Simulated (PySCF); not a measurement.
Planning a shielding job on `COC(=O)CC` (methyl propionate).

Method: GIAO PBE0/pcSseg-1 NMR shielding, non-relativistic, gas phase (PySCF 2.14.0, density-fitted response routines). Geometry: GFN2-xTB, MD frame at 250 fs, 300 K. Work: shieldings, density fitting. A driver script takes a list of jobs; this job's settings line and coordinates (Å) are shown.

Command:
```bash
OMP_NUM_THREADS=1 python probes_run.py task.json out
```

Input:
```
{"job": {"kind": "nmr", "xc": "PBE0", "basis": "pcSseg-1", "pop": false}, "charge": 0, "multiplicity": 1}
C     -2.137800    -0.289300    -1.050800
C     -1.302300    -0.145100     0.221700
C      0.189100    -0.241000    -0.085500
O      0.746500     0.492500    -0.868000
O      0.907800    -1.126400     0.624500
C      2.223300    -1.051700     0.357200
H     -1.953700    -1.247300    -1.505900
H     -1.913500     0.471700    -1.764600
H     -3.194600    -0.274000    -0.826900
H     -1.481400    -0.887600     0.944600
H     -1.528500     0.824100     0.675100
H      2.460400    -0.944900    -0.702700
H      2.700200    -1.950800     0.807900
H      2.593300    -0.092800     0.763600
```

Hardware: Intel Xeon 6975P-C, one thread, shared host with 192 logical CPUs at a one-minute load of 22. PySCF's memory limit was set to 1200 MB.

The basis has 142 functions.

**Question.** Which is nearest to the wall time?
A. 65 s
B. 8.1 min
C. 8.1 s

**Answer.** C. The run took 8.1 s. The SCF took 14 cycles.

**Question.** Estimate the peak memory.

**Answer.** About 0.69 GiB. Peak memory is the resident size of the whole Python process, interpreter and libraries included.

The SCF part of the output:
```
coarse grid: 11480 points
cycle   1  E = -307.1011774062  dE =  9.214e-01  |g| = 8.826e-01  |ddm| = 3.146e+00
cycle   2  E = -306.7833217031  dE =  3.179e-01  |g| = 1.585e+00  |ddm| = 1.528e+00
cycle   3  E = -307.2354689560  dE = -4.521e-01  |g| = 2.601e-01  |ddm| = 1.119e+00
cycle   4  E = -307.2475486833  dE = -1.208e-02  |g| = 7.970e-02  |ddm| = 2.071e-01
cycle   5  E = -307.2485233294  dE = -9.746e-04  |g| = 2.203e-02  |ddm| = 5.031e-02
cycle   6  E = -307.2486283564  dE = -1.050e-04  |g| = 4.806e-03  |ddm| = 1.791e-02
cycle   7  E = -307.2486332227  dE = -4.866e-06  |g| = 1.058e-03  |ddm| = 3.765e-03
final grid: 110224 points
cycle   8  E = -307.3054574738  dE = -1.926e-05  |g| = 1.304e-02  |ddm| = 2.255e-02
cycle   9  E = -307.3054139238  dE =  4.355e-05  |g| = 2.024e-02  |ddm| = 1.916e-02
cycle  10  E = -307.3054883648  dE = -7.444e-05  |g| = 2.713e-03  |ddm| = 1.232e-02
cycle  11  E = -307.3054897021  dE = -1.337e-06  |g| = 3.976e-04  |ddm| = 1.683e-03
cycle  12  E = -307.3054897278  dE = -2.573e-08  |g| = 1.361e-04  |ddm| = 3.160e-04
cycle  13  E = -307.3054897316  dE = -3.822e-09  |g| = 1.950e-05  |ddm| = 1.029e-04
cycle  14  E = -307.3054897317  dE = -7.765e-11  |g| = 5.088e-06  |ddm| = 2.009e-05
converged SCF energy = -307.3054897317
```

On the final grid dE counts from the start density on that grid.

Other jobs ran on the host; a repeat could differ by tens of per cent or more.
